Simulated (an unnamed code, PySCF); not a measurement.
The pair A = C2H4 (SMILES C=C) (first 6 atoms), B = C2H2 (SMILES C#C); geometry from B3LYP-D3(BJ)/def2-TZVP.
(charge 0, multiplicity 1):
```
atom    x (Å)    y (Å)    z (Å)
----  -------  -------  -------
C     -0.3878  -0.5642  -0.4190
C      0.3435   0.5412  -0.4330
H      0.0664  -1.5477  -0.4226
H     -1.4705  -0.5308  -0.4056
H     -0.1107   1.5247  -0.4318
H      1.4262   0.5077  -0.4487
C      0.0256   0.0126   3.3421
C      0.0409   0.0209   4.5395
H      0.0131   0.0039   2.2768
H      0.0535   0.0296   5.6019
```

Correlated levels freeze the cores. CBS: X⁻³ extrapolation of the correlation energy, Hartree–Fock from the larger set. MP2 and its Hartree–Fock in aug-cc-pVTZ are density fitted.

Programs: the unnamed code with Gaussian orbitals; PySCF for the dispersion terms.

The monomers are drawn apart, rigid, along the line of their centres of mass. Counterpoise-corrected interaction energies (kcal/mol):

```csv
level,R = 5.480 Å,R = 6.593 Å
PBE/def2-TZVPPD,-0.5495,-0.1802
PBE-D3(BJ)/def2-TZVPPD,-0.7705,-0.2458
wB97M-V/def2-TZVPPD,-0.6685,-0.2398
"MP2/CBS(aug-cc-pVDZ, aug-cc-pVTZ) + ΔCCSD(T)/aug-cc-pVDZ",-0.6572,-0.2312
```

### Question
R is the distance of the centres of mass. Find the local exponent m of E ∝ R⁻ᵐ between the two points.

### Answer

m = ln(E₁/E₂)/ln(R₂/R₁): PBE/def2-TZVPPD 6.0; PBE-D3(BJ)/def2-TZVPPD 6.2; wB97M-V/def2-TZVPPD 5.5; MP2/CBS(aug-cc-pVDZ, aug-cc-pVTZ) + ΔCCSD(T)/aug-cc-pVDZ 5.7. For scale, two fixed dipoles give m = 3, dipole and quadrupole 4, quadrupoles 5, and dispersion or dipole-induced dipole 6 at long range; at these distances several terms mix, and what is left of overlap and damping shifts m, so it need not match one of them.
